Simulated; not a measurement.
Debugging the energy of protonation at one site of HS (charge -1) (unnamed code's Python interface).

`pa.py`
```python
"""Adding a proton to HS(-)."""

from dataclasses import dataclass
import logging
import sys

import dft as az
import numpy as np

logging.basicConfig(stream=sys.stdout, format="%(levelname)s %(message)s")
logger = logging.getLogger("calc")
logger.setLevel(logging.INFO)


@dataclass
class RunConfig:
    basis_set: str = "def2-TZVP"
    functional: str = "b3lyp"
    net_charge: int = -1
    filling: str = "fermi_dirac"
    width_ev: float = 0.1
    force_tol: float = 0.01


settings = RunConfig()

system = (
    az.Crystal.molecule()
    .atom("S", (0.57066, -0.18654, 0.29345))
    .atom("H", (-0.57066, 0.18654, -0.29345))
)

setup = (
    system.calculation()
    .basis(gaussian=settings.basis_set)
    .functional(settings.functional)
    .charge(settings.net_charge)
    .occupations(settings.filling, width=settings.width_ev)
)
symbols = [site.symbol for site in system.cartesian_sites]
start = np.array([site.position_ang for site in system.cartesian_sites], dtype=float)
rep = setup.relax(force_tolerance=0.01, max_steps=30).run(threads=1, pin="off").report
end = np.array(rep["positions_ang"])

# put the proton on the side away from the neighbours, slightly off axis
away = sum((end[0] - end[j]) / np.linalg.norm(end[0] - end[j]) for j in [1]) + np.array([0.15, 0.1, -0.2])
proton = end[0] + 1.4 * away / np.linalg.norm(away)
acid = az.Crystal.molecule()
for symbol, place in zip(symbols, end):
    acid = acid.atom(symbol, place.tolist())
acid = acid.atom("H", proton.tolist())
protonated = (
    acid.calculation()
    .basis(gaussian=settings.basis_set)
    .functional(settings.functional)
    .occupations(settings.filling, width=settings.width_ev)
    .relax(force_tolerance=settings.force_tol, max_steps=80)
)
after = protonated.run(threads=1, pin="off").report
xyz = np.array(after["positions_ang"])
reach = np.linalg.norm(xyz[:-1] - xyz[-1], axis=1)
logger.info(f"base {rep['free_energy_ev']:.5f} eV, protonated {after['free_energy_ev']:.5f} eV")
logger.info(f"the proton ends {reach.min():.3f} A from {symbols[reach.argmin()]}{reach.argmin()}")
logger.info(f"electronic proton affinity {23.060548 * (rep['free_energy_ev'] - after['free_energy_ev']):.1f} kcal/mol")
```

```console
$ python pa.py
Traceback (most recent call last):
  File "pa.py", line 42, in <module>
    rep = setup.relax(force_tolerance=0.01, max_steps=30).run(threads=1, pin="off").report
          ~~~~~~~~~~~~~~~~~~~~~~~~~~~~~~~~~~~~~~~~~~~~~~~~~~~^^^^^^^^^^^^^^^^^^^^^^
  ...
dft.RefusalError: invalid value for `basis.gaussian`: such a run doesn't read scf.occupations; remove what it names
```
(Library frames cut from the traceback.)

What is wrong, and how is it mended?

The fault: in this program a Gaussian-basis run takes no smearing. The change:

```diff
--- before
+++ after
@@ -19,4 +19,2 @@
     net_charge: int = -1
-    filling: str = "fermi_dirac"
-    width_ev: float = 0.1
     force_tol: float = 0.01
@@ -37,3 +35,2 @@
     .charge(settings.net_charge)
-    .occupations(settings.filling, width=settings.width_ev)
 )
@@ -41,3 +38,3 @@
 start = np.array([site.position_ang for site in system.cartesian_sites], dtype=float)
-rep = setup.relax(force_tolerance=0.01, max_steps=30).run(threads=1, pin="off").report
+rep = setup.relax(force_tolerance=0.01).run(threads=1, pin="off").report
 end = np.array(rep["positions_ang"])
@@ -55,3 +52,2 @@
     .functional(settings.functional)
-    .occupations(settings.filling, width=settings.width_ev)
     .relax(force_tolerance=settings.force_tol, max_steps=80)
```

With that change:

```console
$ python pa.py
INFO base -10853.16870 eV, protonated -10868.91737 eV
INFO the proton ends 1.343 A from S0
INFO electronic proton affinity 363.2 kcal/mol
```

Total energies depend on the basis set; only differences at equal settings carry meaning. The proton is put on one chosen atom, which needn't be the most basic site, so the molecule's proton affinity can be higher; the ends are stationary points, not checked by frequencies, and zero-point and thermal terms count only where printed. b3lyp holds the VWN-RPA fit, as in Gaussian; the form of ORCA and Turbomole is b3lyp5. Anions want diffuse functions, which this basis lacks. Timing: 5.3 s on 1 thread of Arm Neoverse V2, on a shared host, peak memory 0.16 GiB.
